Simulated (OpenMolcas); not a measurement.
**[CH3]− (SMILES [CH3-]): a chain of runs**

Aim: the energy (UHF/STO-3G), then the energy (CASSCF(2,2)/STO-3G), then the energy (CASPT2(2,2)/STO-3G), then a single-point energy (SC-NEVPT2(2,2)/STO-3G), then a single-point energy (MRCI(2,2)/STO-3G) of [CH3]−. 

The results are computed with OpenMolcas 26.06.

**1. Starting point**

The species is [CH3]− (4 atoms), meant as a singlet with charge -1. SMILES: `[CH3-]`. The C1–H2 distance was set to 2.006 Å, away from the relaxed value. At this shape a bond of the SMILES string is far longer than usual.

Bond lengths: C1–H3 1.147 Å, C1–H4 1.146 Å. Angles: H3–C1–H4 101.8°.

**2. A single-point energy at UHF/STO-3G (run 1)**

File step1.inp:

```
&GATEWAY
  BasLib = $CurrDir
  BasisSet
  C.STO-3G....
  C1 -0.396580 -0.994572 0.172714 angstrom
  End of Basis
  BasisSet
  H.STO-3G....
  H2 0.142150 0.916260 0.459990 angstrom
  H3 -1.017050 -0.921392 -0.788866 angstrom
  H4 0.578840 -1.457032 -0.213196 angstrom
  End of Basis

&SEWARD

&SCF
  UHF
  Charge = -1
  Scramble = 0.25
  PrOrbitals = 1 1
```

The basis set STO-3G is read from a file made from the Basis Set Exchange's data (not shown).

Command:

```sh
$ export MOLCAS_MEM=1860
$ pymolcas step1.inp > step1.log
```

Standard output:

```text
--- Start Module: gateway ---
[...]
--- Stop Module: gateway /rc=_RC_ALL_IS_WELL_ ---
--- Start Module: seward ---
[...]
      Basis functions            8
--- Stop Module: seward /rc=_RC_ALL_IS_WELL_ ---
--- Start Module: scf ---
[...]
       Convergence after  34 Iterations
[...]
::    Total SCF energy                                -38.6968732861
[...]
      Total spin, S                                     0.4513373941
[...]
      Total electronic charge=   10.000000
      Total            charge=   -1.000000
[...]
      Dipole Moment (debye):
      Origin of the operator (angstrom)=   -0.3366   -0.8925    0.1016
                   X= -1.0283E-01               Y= -1.5133E+00               Z= -1.1234E+00           Total=  1.8876E+00
      Center of Charge (angstrom)
[...]
--- Stop Module: scf /rc=_RC_ALL_IS_WELL_ ---
[...]
```

It took 2.6 s on 1 thread of AMD EPYC 7R43 (Zen 3), shared host; peak memory 0.37 GiB.

**3. A single-point energy at CASSCF(2,2)/STO-3G (run 2)**

File step2.input:

```
&GATEWAY
BasLib = $CurrDir
BasisSet
C.STO-3G....
C1 -0.396580 -0.994572 0.172714 angstrom
End of Basis
BasisSet
H.STO-3G....
H2 0.142150 0.916260 0.459990 angstrom
H3 -1.017050 -0.921392 -0.788866 angstrom
H4 0.578840 -1.457032 -0.213196 angstrom
End of Basis
&SEWARD
&RASSCF
FileOrb = $CurrDir/step1.UnaOrb
Spin = 1
Nactel = 2 0 0
Inactive = 4
Ras2 = 2
OrbListing = Nothing
```

The basis set STO-3G is read from a file made from the Basis Set Exchange's data (not shown).

Command:

```sh
$ export MOLCAS_MEM=1860
$ pymolcas step2.input > step2.log
```

Standard output:

```text
--- Start Module: gateway ---
[...]
--- Stop Module: gateway /rc=_RC_ALL_IS_WELL_ ---
--- Start Module: seward ---
[...]
      Basis functions            8
--- Stop Module: seward /rc=_RC_ALL_IS_WELL_ ---
--- Start Module: rasscf ---
[...]
      Number of active orbitals                  2
[...]
      Spin quantum number                      0.0
[...]
      Active orbitals                            2
[...]
      Number of CSFs                             3
[...]
      Number of root(s) required                 1
[...]
      Convergence after 13 iterations
[...]
      printout of CI-coefficients larger than  0.05 for root  1
      energy=     -38.725466
      conf/sym  11     Coeff  Weight
             1  20  -0.94840 0.89946
             3  02   0.31709 0.10054
      Natural orbitals and occupation numbers for root  1
      sym 1:   1.798912   0.201088
      ************************************************************************************************************************
      *                                                    Final results                                                     *
[...]
::    RASSCF root number  1 Total energy:    -38.72546597
[...]
      Total electronic charge=   10.000000
      Total            charge=   -1.000000
[...]
      Dipole Moment (debye):
      Origin of the operator (angstrom)=   -0.3366   -0.8925    0.1016
                   X=  7.4167E-03               Y= -1.2366E+00               Z= -1.1715E+00           Total=  1.7034E+00
      Center of Charge (angstrom)
[...]
--- Stop Module: rasscf /rc=_RC_ALL_IS_WELL_ ---
[...]
```

It took 2.1 s on 1 thread of AMD EPYC 7R43 (Zen 3), shared host; peak memory 0.37 GiB.

**4. The energy at CASPT2(2,2)/STO-3G (run 3)**

File step3.input:

```
&gateway
 baslib=$CurrDir
 basisset
 C.STO-3G....
 C1 -0.396580 -0.994572 0.172714 angstrom
 End of Basis
 basisset
 H.STO-3G....
 H2 0.142150 0.916260 0.459990 angstrom
 H3 -1.017050 -0.921392 -0.788866 angstrom
 H4 0.578840 -1.457032 -0.213196 angstrom
 End of Basis

&seward

&rasscf
 fileorb=$CurrDir/step2.RasOrb
 spin=1
 nactel=2 0 0
 inactive=4
 ras2=2
 orblisting=Nothing

&caspt2
 imaginary=0.1
 frozen=1
```

The basis set STO-3G is read from a file made from the Basis Set Exchange's data (not shown).

Command:

```sh
$ export MOLCAS_MEM=1860
$ pymolcas step3.input > step3.log
```

Standard output:

```text
--- Start Module: gateway ---
[...]
--- Stop Module: gateway /rc=_RC_ALL_IS_WELL_ ---
[...]
      Basis functions            8
[...]
--- Start Module: rasscf ---
[...]
      Number of active orbitals                  2
[...]
      Spin quantum number                      0.0
[...]
      Active orbitals                            2
[...]
      Number of CSFs                             3
[...]
      Number of root(s) required                 1
[...]
      Convergence after  4 iterations
[...]
      printout of CI-coefficients larger than  0.05 for root  1
      energy=     -38.725466
      conf/sym  11     Coeff  Weight
             1  20  -0.94840 0.89946
             3  02   0.31709 0.10054
      Natural orbitals and occupation numbers for root  1
      sym 1:   1.798912   0.201088
      ************************************************************************************************************************
      *                                                    Final results                                                     *
[...]
::    RASSCF root number  1 Total energy:    -38.72546597
[...]
      Total electronic charge=   10.000000
      Total            charge=   -1.000000
[...]
      Dipole Moment (debye):
      Origin of the operator (angstrom)=   -0.3366   -0.8925    0.1016
                   X=  7.4175E-03               Y= -1.2366E+00               Z= -1.1715E+00           Total=  1.7034E+00
      Center of Charge (angstrom)
[...]
--- Stop Module: rasscf /rc=_RC_ALL_IS_WELL_ ---
--- Start Module: caspt2 ---
[...]
 ###    WARNING: User changed nr of frozen orbitals.                         ###
 ###############################################################################
[...]
      E2 (Variational):          -0.0357110607
      Total energy:             -38.7611770324
[...]
      Reference weight:           0.98383
[...]
::    CASPT2 Root  1     Total energy:    -38.76117703
[...]
--- Stop Module: caspt2 /rc=_RC_ALL_IS_WELL_ ---
[...]
```

Wall time 2 s (1 thread of AMD EPYC 7R43 (Zen 3), shared host); peak memory 0.37 GiB.

**5. A single-point energy at SC-NEVPT2(2,2)/STO-3G (run 4)**

File step4.input:

```
* CH3 NEVPT2
&gateway
baslib = $CurrDir
basisset
C.STO-3G....
C1 -0.396580 -0.994572 0.172714 angstrom
End of Basis
basisset
H.STO-3G....
H2 0.142150 0.916260 0.459990 angstrom
H3 -1.017050 -0.921392 -0.788866 angstrom
H4 0.578840 -1.457032 -0.213196 angstrom
End of Basis
&seward
&rasscf
fileorb = $CurrDir/step2.RasOrb
spin = 1
nactel = 2 0 0
inactive = 4
ras2 = 2
orblisting = Nothing
&caspt2
sc-nevpt2
frozen = 1
```

The basis set STO-3G is read from a file made from the Basis Set Exchange's data (not shown).

Command:

```sh
$ export MOLCAS_MEM=1860
$ pymolcas step4.input > step4.log
```

Standard output:

```text
--- Start Module: gateway ---
[...]
--- Stop Module: gateway /rc=_RC_ALL_IS_WELL_ ---
[...]
      Basis functions            8
[...]
--- Start Module: rasscf ---
[...]
      Number of active orbitals                  2
[...]
      Spin quantum number                      0.0
[...]
      Active orbitals                            2
[...]
      Number of CSFs                             3
[...]
      Number of root(s) required                 1
[...]
      Convergence after  4 iterations
[...]
      printout of CI-coefficients larger than  0.05 for root  1
      energy=     -38.725466
      conf/sym  11     Coeff  Weight
             1  20  -0.94840 0.89946
             3  02   0.31709 0.10054
      Natural orbitals and occupation numbers for root  1
      sym 1:   1.798912   0.201088
      ************************************************************************************************************************
      *                                                    Final results                                                     *
[...]
::    RASSCF root number  1 Total energy:    -38.72546597
[...]
      Total electronic charge=   10.000000
      Total            charge=   -1.000000
[...]
      Dipole Moment (debye):
      Origin of the operator (angstrom)=   -0.3366   -0.8925    0.1016
                   X=  7.4175E-03               Y= -1.2366E+00               Z= -1.1715E+00           Total=  1.7034E+00
      Center of Charge (angstrom)
[...]
--- Stop Module: rasscf /rc=_RC_ALL_IS_WELL_ ---
--- Start Module: caspt2 ---
[...]
 ###    WARNING: User changed nr of frozen orbitals.                         ###
 ###############################################################################
[...]
      E2 (Variational):          -0.0359520467
[...]
      E2 (Variational):          -0.0359126120
      Total energy:             -38.7613785837
[...]
      Reference weight:           0.98360
[...]
::    SC-NEVPT2 Root  1     Total energy:    -38.76137858
[...]
--- Stop Module: caspt2 /rc=_RC_ALL_IS_WELL_ ---
[...]
```

Run time: 2 s. Hardware: 1 thread of AMD EPYC 7R43 (Zen 3), shared host; peak memory 0.36 GiB.

**6. A single-point energy at MRCI(2,2)/STO-3G (run 5)**

File step5.inp:

```
>>> EXPORT MOLCAS_PRINT=2

&GATEWAY
 BASLIB
 $CurrDir
 BASISSET
 C.STO-3G....
 C1 -0.396580 -0.994572 0.172714 angstrom
 End of Basis
 BASISSET
 H.STO-3G....
 H2 0.142150 0.916260 0.459990 angstrom
 H3 -1.017050 -0.921392 -0.788866 angstrom
 H4 0.578840 -1.457032 -0.213196 angstrom
 End of Basis

&SEWARD

&RASSCF
 FILEORB
 $CurrDir/step2.RasOrb
 SPIN
 1
 NACTEL
 2 0 0
 INACTIVE
 4
 RAS2
 2
 ORBLISTING
 Nothing

&MOTRA
 LUMORB
 FROZEN
 1

&GUGA
 ELECTRONS
 8
 SPIN
 1
 INACTIVE
 3
 ACTIVE
 2
 CIALL
 1

&MRCI
 SDCI
```

The basis set STO-3G is read from a file made from the Basis Set Exchange's data (not shown).

Command:

```sh
$ export MOLCAS_MEM=1860
$ pymolcas step5.inp > step5.log
```

Standard output:

```text
--- Start Module: gateway ---
[...]
--- Stop Module: gateway /rc=_RC_ALL_IS_WELL_ ---
[...]
      Basis functions            8
[...]
      Number of active orbitals                  2
[...]
      Spin quantum number                      0.0
[...]
      Active orbitals                            2
[...]
      Number of CSFs                             3
[...]
      Number of root(s) required                 1
[...]
      Convergence after  4 iterations
[...]
      printout of CI-coefficients larger than  0.05 for root  1
      energy=     -38.725466
      conf/sym  11     Coeff  Weight
             1  20  -0.94840 0.89946
             3  02   0.31709 0.10054
      Natural orbitals and occupation numbers for root  1
      sym 1:   1.798912   0.201088
      ************************************************************************************************************************
      *                                                    Final results                                                     *
[...]
::    RASSCF root number  1 Total energy:    -38.72546597
[...]
      Dipole Moment (debye):
      Origin of the operator (angstrom)=   -0.3366   -0.8925    0.1016
                   X=  7.4175E-03               Y= -1.2366E+00               Z= -1.1715E+00           Total=  1.7034E+00
      Center of Charge (angstrom)
[...]
      *** WARNING: Default frozen orbitals is overwritten by user input.
      *** Default values:   1
[...]
--- Start Module: guga ---
[...]
--- Stop Module: guga /rc=_RC_ALL_IS_WELL_ ---
--- Start Module: mrci ---
[...]
       (But an ACPF correction will be computed)
       USE THE DEFAULT ACPF G-VALUE GFAC=  0.25000000000000000
[...]
                      CI ENERGY:   -38.77594604
[...]
                ACPF CORRECTION:    -0.00127688
[...]
      Total electronic charge=   10.000000
      Total            charge=   -1.000000
[...]
     ACPF CORRECTION:     -0.00127688
[...]
  CI State   1     Total energy:    -38.77594604     QDav:     -0.00171698     QACPF:     -0.00127688
[...]
--- Stop Module: mrci /rc=_RC_ALL_IS_WELL_ ---
[...]
```

Run time: 2.2 s. Hardware: 1 thread of AMD EPYC 7R43 (Zen 3), shared host; peak memory 0.37 GiB.

**7. Outcome**

| quantity | value |
| --- | --- |
| run 1, UHF/STO-3G: total energy | -38.69687 Eh |
| run 1, UHF/STO-3G: HOMO energy | 3.32 eV |
| run 1, UHF/STO-3G: LUMO energy | 17.29 eV |
| run 1, UHF/STO-3G: HOMO–LUMO gap (to an unbound level, set by the basis) | 13.97 eV |
| run 1, UHF/STO-3G: ⟨S²⟩ | 0.655 |
| run 2, CASSCF(2,2)/STO-3G: total energy | -38.72547 Eh |
| run 3, CASPT2(2,2)/STO-3G: total energy | -38.76118 Eh |
| run 4, SC-NEVPT2(2,2)/STO-3G: total energy | -38.76138 Eh |
| run 5, MRCI(2,2)/STO-3G: total energy | -38.77595 Eh |

In words: ⟨S²⟩ (run 1, UHF/STO-3G) is 0.66 where a pure singlet has 0.00: the reference is spin-contaminated. Mulliken charges (run 1, UHF/STO-3G) run from -0.40 on C1 to -0.17 on H4. The HOMO (run 1, UHF/STO-3G) lies at positive energy, 3.32 eV: the electron is unbound at this level or held by a compact basis; values depend on the basis. Mulliken charges (run 2, CASSCF(2,2)/STO-3G) run from -0.41 on C1 to -0.17 on H4; they depend strongly on the basis. Mulliken charges (run 3, CASPT2(2,2)/STO-3G) of the CASSCF density run from -0.41 on C1 to -0.17 on H4; they depend strongly on the basis. Mulliken charges (run 4, SC-NEVPT2(2,2)/STO-3G) of the CASSCF density run from -0.41 on C1 to -0.17 on H4; they depend strongly on the basis.
